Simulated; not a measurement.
Saddle point of CH₇N₃, singlet (CH₄N₂ ([NH][CH][NH2]) + NH₃ → CH₄N₂ ([NH][CH][NH2]) + NH₃; bonds formed: H1–N7, N5–H6; bonds broken: H1–N2, H6–N7), PBE0-D4/def2-TZVP structure:

| atom | x (Å) | y (Å) | z (Å) |
| --- | --- | --- | --- |
| H1 | -0.7635 | 0.2331 | 0.7965 |
| N2 | 0.6346 | 0.6528 | 0.9603 |
| C3 | 1.2594 | 0.2378 | -0.1213 |
| H4 | 2.3342 | 0.4408 | -0.2249 |
| N5 | 0.6389 | -0.4125 | -1.0830 |
| H6 | -0.7605 | -0.5209 | -0.6496 |
| N7 | -1.5617 | -0.2949 | 0.1505 |
| H8 | 1.2331 | 1.1358 | 1.6114 |
| H9 | 1.2404 | -0.6688 | -1.8497 |
| H10 | -2.2996 | 0.3184 | -0.1709 |
| H11 | -1.9554 | -1.1217 | 0.5807 |

Energies are electronic, without zero-point energy. Barriers and step energies count from the start structure reached by relaxing down the imaginary mode; all methods use the PBE0-D4 structures, on which another method's saddle can fall below an end. Computed with an electronic-structure code (basis: def2-TZVPP, with def2-QZVPP for the basis limit); correlated methods freeze the cores. B3LYP uses VWN-RPA correlation. Extrapolation: Hartree–Fock as exp(−7.88 √X), correlation as X^−2.97.

```
      method  barrier (kcal/mol)  step energy (kcal/mol)
       SPW92                8.67                    0.04
      PBE-D4               15.80                   -0.01
     BLYP-D4                   ?                   -0.01
   r2SCAN-D4               17.72                   -0.01
      B97M-V               23.39                   -0.04
     PBE0-D4               19.00                    0.00
    B3LYP-D4                   ?                   -0.01
  r2SCAN0-D4               20.15                    0.00
    BHLYP-D4                   ?                    0.00
CAM-B3LYP-D4               21.74                    0.01
     wB97X-V               22.65                   -0.01
     wB97M-V               22.96                   -0.01
      B2PLYP               22.07                   -0.02
    PBE-QIDH               21.03                   -0.01
  RPA on PBE               22.91                   -0.06
          HF               35.18                   -0.03
         MP2               20.99                   -0.03
        CCSD               25.37                   -0.05
     CCSD(T)               23.05                   -0.05
```

Question: Fill in the withheld barriers. (To be estimated.)

Answer: Computed: BLYP-D4 18.79; BHLYP-D4 25.26; B3LYP-D4 21.15 kcal/mol. Each is the energy of the saddle less that of the start structure, by the same method.

For comparison, the barrier by CCSD(T) at an estimated basis limit (MP2 extrapolated from triple and quadruple zeta, plus CCSD(T) − MP2 in triple zeta) is 22.90 kcal/mol.

T1 diagnostic: at most 0.014. The start structure is not quite a true minimum (one mode of 71i cm⁻¹).

Labels in which every atom is bracketed show which atoms are joined, not bond orders.

For scale, one of the runs: CCSD(T)/def2-TZVPP, 222 basis functions (an equivalent command: `dft run in.yaml --threads 4`). Hardware: 4 CPU threads, shared host. Wall time 55 s; peak host memory 3.7 GiB.
